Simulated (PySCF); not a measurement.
Isomers of C4H6NO (doublet state), one GFN2-xTB conformer each. Single-point energies are computed at B3LYP/pcH-1 (PySCF, gas phase, no added dispersion term), electronic only. GFN2-xTB treats the open shell by occupation alone, and not every SCF solution was tested for stability.

```tsv
SMILES	GFN2-xTB relative energy (kJ/mol)
[H]/N=[C]/CC(C)=O	0.0
C[C@H]1[CH]ON=C1	9.6
[H]/[C]=C(/C)C(N)=O	20.8
```

Conformers: `[H]/[N:6]=[C:5]/[CH2:4][C:2]([CH3:1])=[O:3]` (doublet state) with C1–C2–C4–C5 70°, C2–C4–C5–N6 -29°; `[H]/[C:1]=[C:2](/[CH3:3])[C:4]([NH2:5])=[O:6]` (doublet state) with C1–C2–C4–N5 36°, C2–C4–N5–H -179° and 1°.

Problem. What does B3LYP/pcH-1 give for the same structures?

Solution. 
```tsv
SMILES	B3LYP/pcH-1 E (Eh)	B3LYP/pcH-1 (kJ/mol)	GFN2-xTB (kJ/mol)	point group
[H]/N=[C]/CC(C)=O	-285.95587	0.0	0.0	C1
[H]/[C]=C(/C)C(N)=O	-285.95387	5.3	20.8	C1
C[C@H]1[CH]ON=C1	-285.90723	127.7	9.6	C1
```

Both levels put the same isomer lowest; measured from each level's own lowest isomer, the values differ by up to 118.1 kJ/mol (C[C@H]1[CH]ON=C1: 9.6 against 127.7). As drawn, the lowest has an N–H bond, which the highest lacks; the highest has an N–O linkage, which the lowest lacks. Neighbours under 21 kJ/mol apart ([H]/N=[C]/CC(C)=O and [H]/[C]=C(/C)C(N)=O) can change places with a better method, another conformer or zero-point energy.

Problem. As an exercise, what shares would exp(−E/RT) give at 500 K from these electronic energies alone (no entropy, no degeneracies)?

Solution. RT = 4.157 kJ/mol: [H]/N=[C]/CC(C)=O 78.0 %, [H]/[C]=C(/C)C(N)=O 22.0 %, C[C@H]1[CH]ON=C1 under 0.1 %.

Time and hardware: 3 timed runs behind this (inputs of 12 atoms) took 31 to 69 s of wall time each, on one thread of AMD EPYC or Intel Xeon at 2.5 GHz (where recorded). Some hosts were shared with other jobs, which can slow a run.
